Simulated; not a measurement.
The input, for the program:

```yaml
crystal:
  periodic: [false, false, false]
  atoms:
    - {symbol: F, position_ang: [0.000000, 0.000000, 0.000000]}
    - {symbol: Mg, position_ang: [0.000000, 0.000000, 3.232000]}
basis:
  gaussian: {orbitals: def2-mTZVP, point_charges: [{charge: 1.00, position_ang: [4.929, 0.435, 0.159]}]}
magnetization: {spin_polarized: false, initial_magnetization: 1}
correlation: {method: sc_nevpt2, electrons: valence, active_space: {window: {electrons: 1, orbitals: 4}, states: [{multiplicity: 2, weights: [0.5, 1]}]}}
```

```sh
$ dft run in.yaml --threads 1 --pin off --events-out ev --progress --plain --max-ram 2393MiB
```

Output:

```
498 factors; integrals over basis functions are off by at most 9.5e-8 eV
mean field evaluation 1: about -8133.1017 eV, gradient 4.1e1 eV
mean field evaluation 2: about -8133.1021 eV, gradient 4.1e1 eV
mean field evaluation 4: about -8135.4844 eV, gradient 1.9e1 eV
mean field evaluation 8: about -8136.2147 eV, gradient 1.7e-1 eV
mean field evaluation 16: about -8136.4766 eV, gradient 2.3e-4 eV
mean field evaluation 32: about -8136.5537 eV, gradient 1.7e-2 eV
mean field evaluation 64: about -8136.5537 eV, gradient 6.0e-2 eV
mean field evaluation 96: about -8136.5146 eV, gradient 2.8e-1 eV
mean field -8136.55367083 eV, -299.0128322490 hartree, gradient 6.2e-7 eV, S^2 0.750000; 13 other end points of the search recorded, 0 dependent functions left out
reference -8136.55367083 eV, -299.0128322490 hartree; 11, 10 occupied and 22, 23 virtual orbitals, 498 factors
state -8136.21021030 eV, -299.0002103072 hartree
state -8130.13355694 eV, -298.7768974149 hartree
state -8136.21021030 eV, -299.0002103072 hartree; corrected -8144.21974461 eV, -299.2945552640 hartree
state -8130.13355694 eV, -298.7768974149 hartree; corrected -8138.17440834 eV, -299.0723932539 hartree
WARN: 2 active orbitals are nearly empty or full. The corrections depend on them more than the energy does, and are more stable in an active space without them
Total energy: -8140.18952043 eV, -299.1464472573 hartree
```

The total printed last is the weighted mean of the 2 states, 4.030 eV above the lowest of them, and is no single state's energy. Before any correction even the lowest state lies above the reference determinant, by 0.34 eV, so the averaged orbitals or the space serve it badly.

Ran on 1 thread of INTEL XEON PLATINUM 8581C, shared host: 1.3 s wall, 0.16 GiB peak host memory.

Hardware used: one thread of Intel Xeon Platinum 8581C. The machine was shared with other jobs. The program was a development build.
